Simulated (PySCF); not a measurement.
# One shape, several levels: triplet C3H6F2O

Wanted: a comparison of 6 runs (UB2PLYP/cc-pVDZ, UBHLYP/cc-pVDZ, UCAM-B3LYP/cc-pVDZ, UM06-2X/cc-pVDZ, UPBE0/cc-pVDZ, USCS-MP2/cc-pVDZ) of triplet C3H6F2O. 

The results are computed with PySCF 2.14.0.

1 further run of the same task is left out (set aside as unsound or not needed).

### 1 Starting point

C3H6F2O: 12 atoms, total charge 0, spin state triplet. As SMILES of the parent species, `CC(O)(F)CF`. The shape is that of a PBE0-D4/def2-TZVP optimisation. This is one conformer, not always the lowest. That shape belongs to the parent species and isn't relaxed for this state.

Bond lengths: C1–C2 1.509 Å, C2–O3 1.379 Å, C2–F4 1.391 Å, C2–C5 1.517 Å, C5–F6 1.374 Å, C1–H7 1.091 Å, C1–H8 1.089 Å, C1–H9 1.093 Å, O3–H10 0.962 Å, C5–H11 1.093 Å, C5–H12 1.092 Å. Some angles: C1–C2–O3 113.7°, C1–C2–F4 107.1°, C1–C2–C5 114.1°, O3–C2–F4 108.9°, O3–C2–C5 105.2°, F4–C2–C5 107.5°, C2–C5–F6 110.3°, C2–C1–H7 110.1°, C2–C1–H8 110.2°, C2–C1–H9 109.5°.

### 2 The energy at UB2PLYP/cc-pVDZ (run 1)

Input file geometry.xyz:

```xyz
12
C3H6F2O
C     -1.223800     0.373000    -0.223300
C      0.207400    -0.083700    -0.361800
O      0.334600    -1.405900    -0.733200
F      0.800100     0.716200    -1.333100
C      1.027700     0.053800     0.906400
F      0.955400     1.339700     1.384400
H     -1.744200    -0.240700     0.513000
H     -1.257700     1.415500     0.090400
H     -1.730200     0.284000    -1.187500
H     -0.263600    -1.583100    -1.465600
H      0.642600    -0.628800     1.667700
H      2.069600    -0.185100     0.681700
```

Input file run.py:

```python
from pyscf import gto, dft, mp

mol = gto.Mole()
mol.atom = 'geometry.xyz'
mol.max_memory = 1860
mol.charge = 0
mol.spin = 2
mol.basis = 'cc-pvdz'
mol.verbose = 3
mol.build()

mf = dft.UKS(mol, xc='0.53*HF + 0.47*B88, 0.73*LYP')
mf.conv_tol = 1e-10
mf.grids.level = 5
mf.kernel()
if not mf.converged:
    mf = mf.newton().run(mf.mo_coeff, mf.mo_occ)

pt = mp.MP2(mf, frozen=6).run()
e_tot = mf.e_tot + 0.27 * pt.e_corr
print('PT2 part  %.8f' % (0.27 * pt.e_corr))
print('Final energy', e_tot)
```

Launch:

```sh
$ OMP_NUM_THREADS=1 python run.py
```

Output:

```text
WARN: HOMO 0.0498978876205713 >= LUMO -0.341762666970117

WARN: HOMO -0.0260037630903227 >= LUMO -0.281544040994935

WARN: HOMO -0.0392454713178214 >= LUMO -0.282391120139259

WARN: HOMO -0.0258164356632147 >= LUMO -0.254437074792

WARN: HOMO -0.035147681684836 >= LUMO -0.241239805411596

WARN: HOMO -0.0422388478847866 >= LUMO -0.232209067110703

WARN: HOMO -0.0459117683054426 >= LUMO -0.229045593766713

WARN: HOMO -0.0560122175790196 >= LUMO -0.216343213110413

WARN: HOMO -0.068805834574543 >= LUMO -0.191478938329156

WARN: HOMO -0.0741719177190001 >= LUMO -0.184172076840192

WARN: HOMO -0.0721447880298332 >= LUMO -0.189054728423685

WARN: HOMO -0.0736793771203956 >= LUMO -0.184003300299906

WARN: HOMO -0.0776171378546744 >= LUMO -0.176700060664914

WARN: HOMO -0.0758628780195076 >= LUMO -0.181943616265581

WARN: HOMO -0.0755112710659187 >= LUMO -0.182007121685499

WARN: HOMO -0.07543120118115 >= LUMO -0.181580713107796

WARN: HOMO -0.0754886614956733 >= LUMO -0.181610284200071

WARN: HOMO -0.0755070432435261 >= LUMO -0.181615121397351

WARN: HOMO -0.0755047590763498 >= LUMO -0.181573772889399

WARN: HOMO -0.075507743992131 >= LUMO -0.181570565165154

WARN: HOMO -0.0755102896743587 >= LUMO -0.181570471734259

WARN: HOMO -0.0755094719648586 >= LUMO -0.181569680564611

WARN: HOMO -0.0755096287866968 >= LUMO -0.181569190767202

WARN: HOMO -0.0755097639536855 >= LUMO -0.18156957997264

converged SCF energy = -391.892116512387  <S^2> = 2.0054231  2S+1 = 3.0036132
E(UMP2) = -393.02982304535  E_corr = -1.13770653296272
E(SCS-UMP2) = -393.000553258415  E_corr = -1.10843674602848
PT2 part  -0.30718076
Final energy -392.1992972762869
```

Run time: 2.2 min. Hardware: 1 thread of Arm Neoverse V2, shared host; peak memory 0.65 GiB.

### 3 A single-point energy at UBHLYP/cc-pVDZ (run 2)

Input file input.py:

```python
from pyscf import gto, dft

molecule = gto.Mole()
molecule.atom = '''
C     -2.312647     0.704868    -0.421976
C      0.391929    -0.158170    -0.683703
O      0.632302    -2.656766    -1.385547
F      1.511970     1.353422    -2.519194
C      1.942072     0.101667     1.712848
F      1.805444     2.531666     2.616137
H     -3.296060    -0.454857     0.969430
H     -2.376709     2.674907     0.170831
H     -3.269604     0.536682    -2.244050
H     -0.498132    -2.991625    -2.769583
H      1.214338    -1.188260     3.151496
H      3.910977    -0.349788     1.288226
'''
molecule.spin = 2
molecule.basis = 'cc-pvdz'
molecule.verbose = 3
molecule.max_memory = 1860
molecule.unit = 'bohr'
molecule.build()

calc0 = dft.UKS(molecule)
calc0.xc = 'bhandhlyp'
calc0.conv_tol = 1e-10
calc0.grids.level = 5
calc0.kernel()
if not calc0.converged:
    calc0 = calc0.newton().run(calc0.mo_coeff, calc0.mo_occ)

e_tot = calc0.e_tot
print('Final energy', e_tot)
```

Launch:

```sh
$ OMP_NUM_THREADS=1 python input.py
```

Output:

```text
WARN: HOMO 0.0385964729975026 >= LUMO -0.352475149914042

WARN: HOMO -0.0292486703136099 >= LUMO -0.280222479929234

WARN: HOMO -0.041247666231615 >= LUMO -0.291742623982728

WARN: HOMO -0.0274842082925257 >= LUMO -0.267495912528158

WARN: HOMO -0.036605017017032 >= LUMO -0.254315877533414

WARN: HOMO -0.0430516705561761 >= LUMO -0.245026909745147

WARN: HOMO -0.046826574107163 >= LUMO -0.242290285323739

WARN: HOMO -0.0571610631818213 >= LUMO -0.230687487097309

WARN: HOMO -0.0674052248607628 >= LUMO -0.213630387138408

WARN: HOMO -0.0725087962023396 >= LUMO -0.207291548575994

WARN: HOMO -0.0732013823878281 >= LUMO -0.20600670311529

WARN: HOMO -0.072909364138904 >= LUMO -0.206905064413022

WARN: HOMO -0.0753300682203291 >= LUMO -0.201152116793881

WARN: HOMO -0.0750675857257805 >= LUMO -0.203159541561689

WARN: HOMO -0.0747941876996068 >= LUMO -0.203623987017349

WARN: HOMO -0.0745864693021057 >= LUMO -0.20358012203489

WARN: HOMO -0.0747072449606296 >= LUMO -0.203387667755581

WARN: HOMO -0.0747267644047707 >= LUMO -0.203401649354086

WARN: HOMO -0.0747248847622988 >= LUMO -0.203396700486208

WARN: HOMO -0.0747251492018037 >= LUMO -0.203390579503353

WARN: HOMO -0.0747274478574651 >= LUMO -0.203389324004738

WARN: HOMO -0.0747272472518512 >= LUMO -0.203388923014981

WARN: HOMO -0.0747274093844768 >= LUMO -0.203388510594041

converged SCF energy = -392.366099555417  <S^2> = 2.0051243  2S+1 = 3.0034143
Final energy -392.3660995554167
```

It took 2 min on 1 thread of Arm Neoverse V2, shared host; peak memory 0.65 GiB.

Runs 3 to 4 aren't shown in full; the table further down has their settings and results.

### 4 A single-point energy at UPBE0/cc-pVDZ (run 5)

Edit geometry.xyz of step 2 so:

```diff
@@ -1,3 +1,3 @@
 12
-C3H6F2O
+
 C     -1.223800     0.373000    -0.223300
```

Input file input.py:

```python
from pyscf import gto, dft

mol = gto.Mole()
mol.atom = 'geometry.xyz'
mol.charge = 0
mol.spin = 2
mol.max_memory = 1860
mol.basis = 'cc-pvdz'
mol.verbose = 4
mol.build()

myscf = dft.UKS(mol)
myscf.xc = 'pbe0'
myscf.conv_tol = 1e-10
myscf.grids.level = 5
myscf.kernel()
if not myscf.converged:
    myscf = myscf.newton().run(myscf.mo_coeff, myscf.mo_occ)

e_final = myscf.e_tot
print('Final energy', e_final)
```

Launch:

```sh
$ OMP_NUM_THREADS=1 python input.py
```

Output:

```text
PySCF version 2.14.0

[... 60 lines left out ...]
[... the frontier-level lines of each cycle are left out ...]
[... 11 lines left out ...]
[... 11 lines left out ...]
[... 11 lines left out ...]
[... 11 lines left out ...]
[... 11 lines left out ...]
[... 11 lines left out ...]
[... 11 lines left out ...]
[... 11 lines left out ...]
[... 5 lines left out ...]

cycle= 18 E= -392.147383763367  delta_E= -8.73e-09  |g|= 2.57e-05  |ddm|= 0.000454


cycle= 19 E= -392.147383764741  delta_E= -1.37e-09  |g|= 1.1e-05  |ddm|= 0.000384


cycle= 20 E= -392.1473837649  delta_E= -1.59e-10  |g|= 4.93e-06  |ddm|= 5.87e-05


cycle= 21 E= -392.147383764959  delta_E= -5.95e-11  |g|= 2.49e-06  |ddm|= 3.04e-05


Extra cycle  E= -392.147383764966  delta_E= -7.39e-12  |g|= 2.84e-06  |ddm|= 1.05e-05
converged SCF energy = -392.147383764966  <S^2> = 2.0041375  2S+1 = 3.0027571
Final energy -392.14738376496643
```

Run time: 2 min. Hardware: 1 thread of Arm Neoverse V2, shared host; peak memory 0.65 GiB.

### 5 The energy at USCS-MP2/cc-pVDZ (run 6)

Edit geometry.xyz of step 4 so:

```diff
@@ -1,3 +1,3 @@
 12
-
+C3H6F2O
 C     -1.223800     0.373000    -0.223300
```

Input file input.py:

```python
from pyscf import gto, mp

molecule = gto.M(
    atom='geometry.xyz',
    max_memory=1860,
    spin=2,
    basis='cc-pvdz',
    verbose=3,
)

mf = molecule.UHF()
mf.conv_tol = 1e-10
mf.kernel()
if not mf.converged:
    mf = mf.newton().run(mf.mo_coeff, mf.mo_occ)

pt = mp.MP2(mf, frozen=6).run()
energy = mf.e_tot + 1.2 * pt.e_corr_os + pt.e_corr_ss / 3
print(f'total energy: {energy:.8f} hartree')
```

Launch:

```sh
$ OMP_NUM_THREADS=1 python input.py
```

Output:

```text
WARN: HOMO 0.112148789198945 >= LUMO -0.31744672774713

WARN: HOMO -0.0622510316331804 >= LUMO -0.316831741445097

WARN: HOMO -0.0578669679703756 >= LUMO -0.209372987533086

WARN: HOMO -0.0551723667006812 >= LUMO -0.179270138896273

WARN: HOMO -0.0631588274181247 >= LUMO -0.179818827303051

WARN: HOMO -0.0693867500289391 >= LUMO -0.176097217736022

WARN: HOMO -0.0660797549598255 >= LUMO -0.177139027187606

WARN: HOMO -0.0571889906234766 >= LUMO -0.16019479558494

WARN: HOMO -0.0491418372671477 >= LUMO -0.143326179254545

WARN: HOMO -0.053996648717539 >= LUMO -0.154807053244893

WARN: HOMO -0.0634949005435326 >= LUMO -0.154342108871163

WARN: HOMO -0.0667987508192454 >= LUMO -0.14781786924985

WARN: HOMO -0.0642311059229366 >= LUMO -0.149016926599672

WARN: HOMO -0.0654598529801858 >= LUMO -0.147964638713133

WARN: HOMO -0.0668181270773243 >= LUMO -0.14941527765682

WARN: HOMO -0.0682788987557608 >= LUMO -0.153661023864424

WARN: HOMO -0.0691248740820098 >= LUMO -0.15299265172724

WARN: HOMO -0.056216004191799 >= LUMO -0.146900079057737

WARN: HOMO -0.0607644111562058 >= LUMO -0.148215563066687

WARN: HOMO -0.0686031382024463 >= LUMO -0.141975306131615

WARN: HOMO -0.0627466600804363 >= LUMO -0.150100767694406

WARN: HOMO -0.0602267374407912 >= LUMO -0.150873490479265

WARN: HOMO -0.0626806299124336 >= LUMO -0.154328041772294

WARN: HOMO -0.0610181302799768 >= LUMO -0.15662229849825

WARN: HOMO -0.061820934208308 >= LUMO -0.168043971623249

WARN: HOMO -0.0633620509111514 >= LUMO -0.166824251793106

WARN: HOMO -0.050419015746539 >= LUMO -0.142257677889746

WARN: HOMO -0.0537076570563588 >= LUMO -0.152192767847493

WARN: HOMO -0.0568301143521071 >= LUMO -0.147254526906144

WARN: HOMO -0.0572900441367432 >= LUMO -0.147646011543676

WARN: HOMO -0.0572908829322722 >= LUMO -0.14901265284198

WARN: HOMO -0.0578792813576756 >= LUMO -0.14911415680772

WARN: HOMO -0.0595287970014065 >= LUMO -0.149966737407834

WARN: HOMO -0.0681020860478956 >= LUMO -0.151753206337435

WARN: HOMO -0.064673469403167 >= LUMO -0.14857244001272

WARN: HOMO -0.0636053397097651 >= LUMO -0.165115114338223

WARN: HOMO -0.0699450309084773 >= LUMO -0.155138381092988

WARN: HOMO -0.0569513599639011 >= LUMO -0.151743419287333

WARN: HOMO -0.0574416325777465 >= LUMO -0.149712780622839

WARN: HOMO -0.0578138911827564 >= LUMO -0.154942568357594

WARN: HOMO -0.056333738999724 >= LUMO -0.158083362003994

WARN: HOMO -0.0520550325538878 >= LUMO -0.144511242512136

WARN: HOMO -0.0693576749633138 >= LUMO -0.158799587451218

WARN: HOMO -0.0721974540331258 >= LUMO -0.159157352991765

WARN: HOMO -0.0779531944758132 >= LUMO -0.154259224961354

WARN: HOMO -0.0718903845445977 >= LUMO -0.155762847566543

WARN: HOMO -0.0692967460609726 >= LUMO -0.147401299604357

WARN: HOMO -0.0696369523070084 >= LUMO -0.14307509300969

WARN: HOMO -0.0665273550408712 >= LUMO -0.144171695670551

WARN: HOMO -0.0610964538162477 >= LUMO -0.140717466277479

SCF not converged.
SCF energy = -390.468282548493 after 50 cycles  <S^2> = 2.0202502  2S+1 = 3.0134699

WARN: HOMO -0.0651409193777098 >= LUMO -0.175270694411448

converged SCF energy = -390.577304568032  <S^2> = 2.008582  2S+1 = 3.0057159
E(UMP2) = -391.512964574094  E_corr = -0.935660006061348
E(SCS-UMP2) = -391.491240380234  E_corr = -0.913935812202092
total energy: -391.49124038 hartree
```

Run time: 26 s. Hardware: 1 thread of Arm Neoverse V2, shared host; peak memory 0.42 GiB.

### 6 The series

| run | level | frozen core orbitals | integration grid | energy (Eh) | dipole moment (D) of the reference | HOMO energy (eV) | ⟨S²⟩ | wall time |
| --- | --- | --- | --- | --- | --- | --- | --- | --- |
| 1 | UB2PLYP/cc-pVDZ | 6 | 5 | -392.199297 | 3.06 | -2.05 | 2.005 | 2.2 min |
| 2 | UBHLYP/cc-pVDZ | – | 5 | -392.366100 | 2.98 | -2.03 | 2.005 | 2 min |
| 3 | UCAM-B3LYP/cc-pVDZ | – | 5 | -392.407824 | 2.95 | -2.29 | 2.004 | 2.8 min |
| 4 | UM06-2X/cc-pVDZ | – | 5 | -392.397131 | 2.85 | -1.97 | 2.004 | 5.1 min |
| 5 | UPBE0/cc-pVDZ | – | 5 | -392.147384 | 2.79 | -1.23 | 2.004 | 2 min |
| 6 | USCS-MP2/cc-pVDZ | 6 | – | -391.491240 | 3.45 | -3.79 | 2.009 | 26 s |

### 7 Results

| quantity | value |
| --- | --- |
| run 6: total energy | -391.49124 Eh |
| run 6: dipole moment (Hartree–Fock density) | 3.45 D |
| run 6: HOMO energy (Hartree–Fock orbitals) (highest over α and β) | -3.79 eV |
| run 6: LUMO energy (Hartree–Fock orbitals) (lowest over α and β) | -0.62 eV |
| run 6: correlation energy (6 core orbitals frozen) | -913.9 mEh |
| run 6: ⟨S²⟩ of the reference determinant | 2.009 |

**Reading.** Over runs 1, 2, 3, 4, 5 the dipole moment (its size) runs from 2.79 D (UPBE0/cc-pVDZ) to 3.06 D (UB2PLYP/cc-pVDZ). A double hybrid's value is that of its SCF part. Totals of different functionals can't be ranked against each other. All runs together took 15 min, the longest 5.1 min.
